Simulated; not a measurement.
Born–Oppenheimer molecular dynamics of ClHSi (3 atoms, charge 0, multiplicity 1). It goes on from the last frame of an earlier run, with new velocities.

Level of theory: RHF/def2-TZVP.

```
ensemble        : NVT, Langevin thermostat
time step       : 1 fs
steps asked     : 250
set temperature : 1000 K
friction        : 0.01 /fs
seed            : 94697
```

Frames 20 fs apart, positions in Å, forces in eV/Å.

Velocities at 0.0 fs (Å/ps):

```
Si -2.08 5.27 1.77
Cl 2.87 -4.90 -1.82
H -43.20 25.34 14.42
```

```xyz
3
Properties=species:S:1:pos:R:3:forces:R:3 time_fs=0.0 energy_less_start_eV=0.000 T=667
Si -0.547 0.533 -0.252 0.10 0.50 0.10
Cl 1.280 0.338 0.741 -0.09 -0.04 -0.05
H -0.757 -0.911 -0.507 -0.01 -0.47 -0.05
3
Properties=species:S:1:pos:R:3:forces:R:3 time_fs=20.0 energy_less_start_eV=0.110 T=451
Si -0.600 0.658 -0.264 1.37 0.78 0.50
Cl 1.306 0.283 0.755 -1.31 0.06 -0.66
H -1.143 -0.700 -0.228 -0.06 -0.84 0.16
3
Properties=species:S:1:pos:R:3:forces:R:3 time_fs=40.0 energy_less_start_eV=0.011 T=477
Si -0.569 0.765 -0.245 -0.36 -0.40 -0.04
Cl 1.211 0.290 0.716 -0.02 -0.10 0.02
H -1.252 -0.622 -0.135 0.39 0.50 0.02
3
Properties=species:S:1:pos:R:3:forces:R:3 time_fs=60.0 energy_less_start_eV=0.251 T=514
Si -0.560 0.875 -0.215 -2.00 -1.44 0.33
Cl 1.127 0.272 0.708 1.15 -0.20 0.49
H -1.456 -0.430 0.373 0.85 1.64 -0.82
3
Properties=species:S:1:pos:R:3:forces:R:3 time_fs=80.0 energy_less_start_eV=0.111 T=670
Si -0.699 1.021 -0.197 1.40 0.17 0.12
Cl 1.129 0.219 0.705 -1.36 0.34 -0.49
H -1.700 0.060 0.318 -0.05 -0.51 0.36
3
Properties=species:S:1:pos:R:3:forces:R:3 time_fs=100.0 energy_less_start_eV=0.084 T=604
Si -0.667 1.125 -0.171 1.60 0.14 -0.32
Cl 1.096 0.239 0.691 -0.61 0.43 -0.44
H -1.518 0.413 0.741 -1.00 -0.57 0.76
3
Properties=species:S:1:pos:R:3:forces:R:3 time_fs=120.0 energy_less_start_eV=0.039 T=313
Si -0.539 1.195 -0.247 -0.99 0.53 -0.53
Cl 1.063 0.324 0.640 0.59 -0.42 0.58
H -1.574 1.096 0.874 0.39 -0.11 -0.04
3
Properties=species:S:1:pos:R:3:forces:R:3 time_fs=140.0 energy_less_start_eV=0.149 T=691
Si -0.454 1.332 -0.431 0.04 -0.79 2.01
Cl 1.078 0.302 0.678 -0.29 0.40 -0.75
H -1.360 1.193 0.867 0.25 0.39 -1.26
3
Properties=species:S:1:pos:R:3:forces:R:3 time_fs=160.0 energy_less_start_eV=0.226 T=842
Si -0.353 1.369 -0.548 3.13 0.43 -1.51
Cl 1.029 0.358 0.722 -0.70 0.30 -0.30
H -1.524 1.138 0.128 -2.44 -0.73 1.81
3
Properties=species:S:1:pos:R:3:forces:R:3 time_fs=180.0 energy_less_start_eV=0.029 T=1321
Si -0.183 1.305 -0.681 -0.66 0.38 -0.54
Cl 0.952 0.438 0.755 0.75 -0.47 0.70
H -1.453 1.228 0.132 -0.09 0.09 -0.16
3
Properties=species:S:1:pos:R:3:forces:R:3 time_fs=200.0 energy_less_start_eV=0.272 T=486
Si -0.036 1.282 -0.812 -1.74 0.05 0.68
Cl 0.909 0.443 0.863 -0.39 0.16 -0.23
H -1.655 1.361 -0.268 2.12 -0.21 -0.45
3
Properties=species:S:1:pos:R:3:forces:R:3 time_fs=220.0 energy_less_start_eV=0.033 T=1226
Si 0.085 1.270 -0.891 -0.44 -0.28 0.92
Cl 0.825 0.505 0.962 -0.26 0.28 -0.69
H -1.404 1.293 -0.442 0.69 0.00 -0.23
```

Of the whole run (250 fs, mean temperature of the second half 1080 K): A run of 0.25 ps of so small a system gives no equilibrium averages.

Time of the run: 2.1 min on 1 thread of Arm Neoverse V1, with other jobs on the host, peak memory 0.11 GiB.
